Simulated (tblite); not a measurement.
# C4H6O2 (SMILES O=CCC1CO1): GFN2-xTB (ddCPCM ε = 78.4, electronic temperature 1000 K)

Aim: the energy difference between two shapes of C4H6O2 at GFN2-xTB (ddCPCM ε = 78.4, electronic temperature 1000 K), from 2 runs. Input form: a Python script.

The results are computed with tblite 0.8.0.

8 further runs of the same task are left out: 1 for a known fault of the program, 7 set aside as unsound or not needed.

### Step 1. Starting point

The species is C4H6O2 (12 atoms), meant as a singlet with charge 0. As SMILES, `O=CCC1CO1`. Geometry: relaxed at PBE0-D4/def2-TZVP. This is one conformer, not always the lowest.

Bond lengths: O1–C2 1.199 Å, C2–C3 1.503 Å, C3–C4 1.505 Å, C4–C5 1.461 Å, C4–O6 1.415 Å, C5–O6 1.417 Å, C2–H7 1.112 Å, C3–H8 1.092 Å, C3–H9 1.096 Å, C4–H10 1.089 Å, C5–H11 1.088 Å, C5–H12 1.087 Å. Some angles: O1–C2–C3 124.7°, C2–C3–C4 111.0°, C3–C4–C5 121.8°, C3–C4–O6 116.8°, C5–C4–O6 59.0°, C4–C5–O6 58.9°, C4–O6–C5 62.1°, O1–C2–H7 120.6°, C3–C2–H7 114.7°, C2–C3–H8 109.3°.

### Step 2. The response to a field at GFN2-xTB (ddCPCM ε = 78.4, electronic temperature 1000 K)

Input file molecule.sdf:

```

     RDKit          3D

 12 12  0  0  0  0  0  0  0  0999 V2000
   -2.2556    0.3544    1.6912 O   0  0  0  0  0  0  0  0  0  0  0  0
   -1.5860   -0.0515    0.7834 C   0  0  0  0  0  0  0  0  0  0  0  0
   -0.6095    0.7817    0.0010 C   0  0  0  0  0  0  0  0  0  0  0  0
    0.7879    0.2395    0.1338 C   0  0  1  0  0  0  0  0  0  0  0  0
    1.2777   -0.8431   -0.7160 C   0  0  0  0  0  0  0  0  0  0  0  0
    1.6770    0.4987   -0.9360 O   0  0  0  0  0  0  0  0  0  0  0  0
   -1.6490   -1.1159    0.4661 H   0  0  0  0  0  0  0  0  0  0  0  0
   -0.6667    1.8176    0.3402 H   0  0  0  0  0  0  0  0  0  0  0  0
   -0.8905    0.7374   -1.0576 H   0  0  0  0  0  0  0  0  0  0  0  0
    1.2378    0.3509    1.1193 H   0  0  0  0  0  0  0  0  0  0  0  0
    0.6222   -1.2618   -1.4766 H   0  0  0  0  0  0  0  0  0  0  0  0
    2.0547   -1.5079   -0.3487 H   0  0  0  0  0  0  0  0  0  0  0  0
  2  1  2  0
  3  2  1  0
  4  3  1  0
  5  4  1  0
  6  5  1  0
  6  4  1  0
  7  2  1  0
  8  3  1  0
  9  3  1  0
  4 10  1  1
 11  5  1  0
 12  5  1  0
M  END
$$$$
```

Input file calc.py:

```python
import json
import numpy as np
from tblite.interface import Calculator
from tblite.library import ffi
from rdkit import Chem

mol = Chem.MolFromMolFile("molecule.sdf", removeHs=False, sanitize=False)
symbols = [a.GetSymbol() for a in mol.GetAtoms()]
numbers = np.array([a.GetAtomicNum() for a in mol.GetAtoms()])
positions = mol.GetConformer().GetPositions() / 0.5291772

def dipole(field):
    calc = Calculator("GFN2-xTB", numbers, positions, charge=0, uhf=0)
    calc.set("verbosity", 0)
    calc.set("mixer-damping", 0.2)
    calc.set("temperature", 1000 * 3.166811563e-6)
    calc.set("accuracy", 0.01)
    calc.set("max-iter", 100)
    calc.add("ddX-solvation", 78.4, "cpcm")
    calc.add("electric-field", ffi.new("double[3]", list(field)))
    return calc.singlepoint()

F = 0.0005  # field step, atomic units
wfn = dipole([0.0, 0.0, 0.0])
alpha = np.array([(dipole(F * v).get('dipole') - dipole(-F * v).get('dipole')) / (2 * F) for v in np.eye(3)])
print(f"E = {wfn.get('energy'):.8f} Eh")
print("polarizability tensor (bohr^3)")
for row in alpha:
    print("".join(f"{v:12.4f}" for v in row))
w = np.linalg.eigvalsh((alpha + alpha.T) / 2)
print("principal values", np.round(w, 3), " isotropic %.3f" % w.mean())
out = {k: np.asarray(wfn.get(k)).tolist() for k in ("energy", "gradient", "charges", "dipole", "orbital-energies", "orbital-occupations")}
out.update(symbols=symbols, positions=(positions * 0.529177210903).tolist(), alpha=alpha.tolist())
json.dump(out, open("results.json", "w"))
```

Run with:

```console
python calc.py
```

Standard output:

```text
E = -19.70576927 Eh
polarizability tensor (bohr^3)
     37.9209     -3.6041    -10.1399
     -3.6042     34.6473      6.1468
    -10.1395      6.1468     38.3189
principal values [27.377 32.335 51.175]  isotropic 36.962
```

It took 3.6 s on 1 thread of AMD EPYC 7R43 (Zen 3), shared host.

### Step 3. The distorted shape

Input file molecule.sdf:

```

     RDKit          3D

 12 12  0  0  0  0  0  0  0  0999 V2000
   -2.3641    0.4691    1.6583 O   0  0  0  0  0  0  0  0  0  0  0  0
   -1.6007    0.0556    0.9109 C   0  0  0  0  0  0  0  0  0  0  0  0
   -0.6256    0.6815    0.0224 C   0  0  0  0  0  0  0  0  0  0  0  0
    0.8639    0.2610    0.1646 C   0  0  1  0  0  0  0  0  0  0  0  0
    0.9708   -0.8359   -0.8034 C   0  0  0  0  0  0  0  0  0  0  0  0
    1.4925    0.6317   -0.9865 O   0  0  0  0  0  0  0  0  0  0  0  0
   -1.5321   -1.1168    0.5739 H   0  0  0  0  0  0  0  0  0  0  0  0
   -0.5328    1.6733    0.3218 H   0  0  0  0  0  0  0  0  0  0  0  0
   -0.9909    0.6699   -1.0174 H   0  0  0  0  0  0  0  0  0  0  0  0
    1.1106    0.3004    1.0840 H   0  0  0  0  0  0  0  0  0  0  0  0
    0.6282   -1.1989   -1.6125 H   0  0  0  0  0  0  0  0  0  0  0  0
    2.0722   -1.6287   -0.5869 H   0  0  0  0  0  0  0  0  0  0  0  0
  2  1  2  0
  3  2  1  0
  4  3  1  0
  5  4  1  0
  6  5  1  0
  6  4  1  0
  7  2  1  0
  8  3  1  0
  9  3  1  0
  4 10  1  1
 11  5  1  0
 12  5  1  0
M  END
$$$$
```

calc.py: that of step 2 with these lines changed.

```diff
@@ -14,6 +14,6 @@
     calc.set("verbosity", 0)
+    calc.set("max-iter", 100)
+    calc.set("temperature", 1000 * 3.166811563e-6)  # kB T in hartree
+    calc.set("accuracy", 0.01)
     calc.set("mixer-damping", 0.2)
-    calc.set("temperature", 1000 * 3.166811563e-6)
-    calc.set("accuracy", 0.01)
-    calc.set("max-iter", 100)
     calc.add("ddX-solvation", 78.4, "cpcm")
@@ -23,5 +23,5 @@
 F = 0.0005  # field step, atomic units
-wfn = dipole([0.0, 0.0, 0.0])
+sp = dipole([0.0, 0.0, 0.0])
 alpha = np.array([(dipole(F * v).get('dipole') - dipole(-F * v).get('dipole')) / (2 * F) for v in np.eye(3)])
-print(f"E = {wfn.get('energy'):.8f} Eh")
+print(f"E = {sp.get('energy'):.8f} Eh")
 print("polarizability tensor (bohr^3)")
@@ -31,3 +31,3 @@
 print("principal values", np.round(w, 3), " isotropic %.3f" % w.mean())
-out = {k: np.asarray(wfn.get(k)).tolist() for k in ("energy", "gradient", "charges", "dipole", "orbital-energies", "orbital-occupations")}
+out = {k: np.asarray(sp.get(k)).tolist() for k in ("energy", "gradient", "charges", "dipole", "orbital-energies", "orbital-occupations")}
 out.update(symbols=symbols, positions=(positions * 0.529177210903).tolist(), alpha=alpha.tolist())
```

Run with:

```console
python calc.py
```

Standard output:

```text
E = -19.58904244 Eh
polarizability tensor (bohr^3)
     42.8226    -10.7619    -11.5297
    -10.7628     45.3108      6.4154
    -11.5294      6.4152     35.1956
principal values [26.765 35.5   61.064]  isotropic 41.110
```

Wall time 3.9 s (1 thread of AMD EPYC 7R43 (Zen 3), shared host).

### Step 4. What came out

Level: GFN2-xTB (ddCPCM ε = 78.4, electronic temperature 1000 K).

```
                                   quantity         value
                  first shape: total energy  -19.70577 Eh
                 first shape: dipole moment        2.67 D
                   first shape: HOMO energy     -11.36 eV
                   first shape: LUMO energy      -7.61 eV
                 first shape: HOMO–LUMO gap       3.75 eV
      first shape: largest force on an atom    0.591 eV/Å
    first shape: mean static polarisability    37.0 bohr³
              distorted shape: total energy  -19.58904 Eh
             distorted shape: dipole moment        2.18 D
               distorted shape: HOMO energy     -11.04 eV
               distorted shape: LUMO energy      -7.14 eV
             distorted shape: HOMO–LUMO gap       3.90 eV
  distorted shape: largest force on an atom   10.381 eV/Å
distorted shape: mean static polarisability    41.1 bohr³
     energy change with the atoms displaced      3.176 eV
```

With the atoms displaced the energy rises by 3.18 eV (306 kJ/mol). The first shape isn't relaxed at this level, so the change isn't measured from a minimum. The largest force (first shape) is 0.59 eV/Å: the shape isn't a stationary point for this species at this level.
